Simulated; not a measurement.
System: fcc Pb. Method: PBE (plane waves, PAW).

Settings: plane-wave cutoff 500 eV, 16×16×1 k mesh (along the axes of the cell as run), Fermi–Dirac smearing 0.1 eV, scalar-relativistic PAW data made under PBE.

Question: Predict the surface energy of the (100) face and work function of the (100) face.

Answer: 
- surface energy of the (100) face: 0.30 J/m²
- work function of the (100) face: 3.78 eV

The slab of 6 atoms is relaxed and unreconstructed.

Spin–orbit coupling is not included; it can shift volumes and moduli of such heavy elements.

Computed values are for the static lattice.

The result took around 6 core-minutes (rough).

The program is a quantum-chemistry and plane-wave code.
